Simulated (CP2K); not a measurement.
# GFN1-xTB run of CH4AlCl (SMILES [CH3][AlH][Cl])

Aim: the vertical electron affinity of CH4AlCl at GFN1-xTB, from 2 runs. 

The results are computed with CP2K 2026.2.

2 further runs of the same task are left out: 2 set aside as unsound or not needed.

## Step 1: The molecule

The species is CH4AlCl (7 atoms), meant as a singlet with charge 0. As SMILES, `[CH3][AlH][Cl]`. The coordinates come from a PBE0-D4/def2-TZVP relaxation.

Bond lengths: C1–Al2 1.938 Å, Al2–Cl3 2.105 Å, C1–H4 1.095 Å, C1–H5 1.091 Å, C1–H6 1.095 Å, Al2–H7 1.579 Å. Angles: C1–Al2–Cl3 119.4°, C1–Al2–H7 124.6°, Cl3–Al2–H7 116.1°, Al2–C1–H4 110.5°, Al2–C1–H5 112.6°, Al2–C1–H6 110.6°, H4–C1–H5 108.2°, H4–C1–H6 106.4°, H5–C1–H6 108.2°.

## Step 2: Energy and gradient at GFN1-xTB

File calc.inp:

```
&GLOBAL
  PROJECT calc
  RUN_TYPE ENERGY_FORCE
  PRINT_LEVEL MEDIUM
&END
&FORCE_EVAL
  METHOD QUICKSTEP
  &DFT
    &QS
      METHOD XTB
      EPS_DEFAULT 1.0E-10
      &XTB
        GFN_TYPE 1
        CHECK_ATOMIC_CHARGES F
      &END
    &END
    # cluster boundary conditions
    &POISSON
      PERIODIC NONE
      POISSON_SOLVER ANALYTIC
    &END
    # SCF settings
    &SCF
      SCF_GUESS ATOMIC
      EPS_SCF 1.0E-07
      MAX_SCF 50
      &OT
        MINIMIZER DIIS
        PRECONDITIONER FULL_ALL
      &END
      &OUTER_SCF
        EPS_SCF 1.0E-07
        MAX_SCF 5
      &END
    &END
    &PRINT
      &MOMENTS
        PERIODIC F
        REFERENCE COM
        MAX_MOMENT 1
      &END
      &MO_CUBES
        NLUMO 5
        NHOMO -1
        WRITE_CUBE F
      &END
      &HIRSHFELD OFF
      &END
    &END
  &END
  &SUBSYS
    &CELL
      ABC 15.9 15.6 15
      PERIODIC NONE
    &END
    &COORD
      C     -0.712200     0.523000    -0.285500
      Al     0.857100    -0.506700     0.197600
      Cl     0.695700    -2.008100     1.663900
      H     -0.538800     1.590300    -0.112400
      H     -1.598400     0.225700     0.277700
      H     -0.932100     0.413800    -1.352500
      H      2.289900    -0.306000    -0.434600
    &END
    &TOPOLOGY
      &CENTER_COORDINATES
      &END
    &END
  &END
  &PRINT
    &FORCES ON
    &END
  &END
&END
```

Run with:

```bash
$ OMP_NUM_THREADS=1 cp2k.psmp -i calc.inp -o calc.out
```

The program printed:

```text
CP2K| version string:                                       CP2K version 2026.2
[...]
 GLOBAL| Method name                                                        CP2K
[...]
 GLOBAL| Run type                                                   ENERGY_FORCE
[...]
                             - Atoms:                                          7
[...]
                             - Spherical basis functions:                     30
[...]
 Number of electrons:                                                         18
[...]
     1 OT DIIS     0.15E+00    0.0     0.02553975        -9.8618236583 -9.86E+00
[...]
     9 OT DIIS     0.15E+00    0.0     0.00000004        -9.8704592159 -2.27E-13
  *** SCF run converged in     9 steps ***
[...]
 TB_DIPOLE| Moment [Debye]         -0.67276103       1.35038550      -1.06562701
 TB_DIPOLE| Derivative [a.u.]       0.00000000       0.00000000       0.00000000
[...]
 ENERGY| Total FORCE_EVAL ( QS ) energy [hartree]             -9.870459215916060
 FORCES| Atomic forces [hartree/bohr]
 FORCES|   Atom     x               y               z               |f|
 FORCES|      1 -1.02180204E-03  1.16727647E-03 -6.63680078E-04   1.68733073E-03
 FORCES|      2  1.10987060E-02 -2.23501177E-03 -1.34305642E-03   1.14008926E-02
 FORCES|      3 -1.19246959E-04  1.98994678E-03 -1.84274665E-03   2.71474184E-03
 FORCES|      4 -1.07407645E-03  1.00440470E-03  4.74758852E-04   1.54527182E-03
 FORCES|      5 -2.77350439E-03  3.31332536E-04  5.46583262E-04   2.84620117E-03
 FORCES|      6 -1.39638446E-03 -6.69255588E-05 -6.79042868E-04   1.55417753E-03
 FORCES|      7 -4.71369166E-03 -2.19102316E-03  3.50718390E-03   6.27055105E-03
 FORCES| Sum    -5.03069808E-17 -1.76508114E-16  8.23993651E-18
 FORCES| Total atomic force                                       1.83722081E-16
[...]
```

Wall time 1.4 s (1 thread of Intel Xeon Platinum 8259CL at 2.50GHz (Skylake/Cascade Lake), shared host); peak memory 0.19 GiB.

## Step 3: The doublet anion

File gas.inp:

```
&GLOBAL
 PROJECT_NAME gas
 RUN_TYPE ENERGY_FORCE
 PRINT_LEVEL MEDIUM
&END GLOBAL
&FORCE_EVAL
 METHOD QUICKSTEP
 &DFT
  CHARGE -1
  MULTIPLICITY 2
  UKS T
  &QS
   METHOD XTB
   EPS_DEFAULT 1.0E-10
   &XTB
    GFN_TYPE 1
    CHECK_ATOMIC_CHARGES F
   &END XTB
  &END QS
  &POISSON
   PERIODIC NONE
   POISSON_SOLVER ANALYTIC
  &END POISSON
  &SCF
   SCF_GUESS ATOMIC
   EPS_SCF 1.0E-07
   MAX_SCF 30
   &OT
    MINIMIZER CG
    PRECONDITIONER FULL_ALL
   &END OT
   &OUTER_SCF
    EPS_SCF 1.0E-07
    MAX_SCF 10
   &END OUTER_SCF
  &END SCF
  &PRINT
   &MOMENTS
    PERIODIC F
    REFERENCE COM
    MAX_MOMENT 1
   &END MOMENTS
   &MO_CUBES
    NLUMO 1
    NHOMO -1
    WRITE_CUBE F
   &END MO_CUBES
   &HIRSHFELD OFF
   &END HIRSHFELD
  &END PRINT
 &END DFT
 &SUBSYS
  &CELL
   ABC 15.9 15.6 15
   PERIODIC NONE
  &END CELL
  &COORD
   C     -0.712200     0.523000    -0.285500
   Al     0.857100    -0.506700     0.197600
   Cl     0.695700    -2.008100     1.663900
   H     -0.538800     1.590300    -0.112400
   H     -1.598400     0.225700     0.277700
   H     -0.932100     0.413800    -1.352500
   H      2.289900    -0.306000    -0.434600
  &END COORD
  &TOPOLOGY
   &CENTER_COORDINATES
   &END CENTER_COORDINATES
  &END TOPOLOGY
 &END SUBSYS
 &PRINT
  &FORCES ON
  &END FORCES
 &END PRINT
&END FORCE_EVAL
```

Run with:

```bash
$ OMP_NUM_THREADS=1 cp2k.psmp -i gas.inp > gas.out 2>&1
```

The program printed:

```text
CP2K| version string:                                       CP2K version 2026.2
[...]
 GLOBAL| Method name                                                        CP2K
[...]
 GLOBAL| Run type                                                   ENERGY_FORCE
[...]
                             - Atoms:                                          7
[...]
                             - Spherical basis functions:                     30
[...]
 Number of electrons:                                                         10
[...]
     1 OT CG       0.15E+00    0.0     0.00889520        -9.9871357182 -9.99E+00
[...]
     8 OT CG       0.38E+00    0.0     0.00000003        -9.9954748459 -2.45E-11
  *** SCF run converged in     8 steps ***
[...]
 TB_DIPOLE| Moment [Debye]         -0.93816144      -0.85574631       1.09646435
 TB_DIPOLE| Derivative [a.u.]       0.00000000       0.00000000       0.00000000
[...]
 ENERGY| Total FORCE_EVAL ( QS ) energy [hartree]             -9.995474845881306
 FORCES| Atomic forces [hartree/bohr]
 FORCES|   Atom     x               y               z               |f|
 FORCES|      1 -5.39984397E-02  3.71396361E-02 -1.80645744E-02   6.79817101E-02
 FORCES|      2  1.17503644E-02  1.51778653E-03 -5.39381381E-03   1.30179863E-02
 FORCES|      3 -4.65555558E-03 -5.00509643E-02  4.87108381E-02   6.99965641E-02
 FORCES|      4 -1.75970625E-03  3.67793585E-03  1.59817533E-03   4.37926280E-03
 FORCES|      5 -4.96505166E-03  1.34885333E-03  2.90808437E-04   5.15322354E-03
 FORCES|      6 -3.19885673E-03 -6.36465925E-04 -3.03748849E-03   4.45691705E-03
 FORCES|      7  5.68272455E-02  7.00321848E-03 -2.41039452E-02   6.21239171E-02
 FORCES| Sum     2.08166817E-17 -2.86229374E-17 -2.39391840E-16
 FORCES| Total atomic force                                       2.41993925E-16
[...]
```

Wall time 1.6 s (1 thread of Intel Xeon Platinum 8259CL at 2.50GHz (Skylake/Cascade Lake), shared host); peak memory 0.19 GiB.

## Step 4: Outcome

Level: GFN1-xTB.

| quantity | value |
| --- | --- |
| singlet CH4AlCl: total energy | -9.87046 Eh |
| singlet CH4AlCl: dipole moment (from atomic charges alone) | 1.85 D |
| singlet CH4AlCl: HOMO energy | -11.82 eV |
| singlet CH4AlCl: dispersion energy | -4.59 kJ/mol |
| singlet CH4AlCl: largest force on an atom | 0.586 eV/Å |
| doublet anion: total energy | -9.99547 Eh |
| doublet anion: HOMO energy (highest over α and β) | -0.52 eV |
| doublet anion: dispersion energy | -4.59 kJ/mol |
| doublet anion: largest force on an atom | 3.599 eV/Å |
| vertical electron affinity (to the doublet anion) | 3.402 eV |

What this shows: At fixed nuclei the extra electron is bound by 3.40 eV (328 kJ/mol). The largest force (singlet CH4AlCl) is 0.59 eV/Å: the shape isn't a stationary point for this species at this level. A minimal valence basis can't be trusted even for the sign of an electron affinity. xTB total energies overstate such differences by several eV unless an empirical shift is taken off; none is applied here. The dipole (singlet CH4AlCl) comes from point charges on the atoms alone, without atomic dipoles, so it is partial.
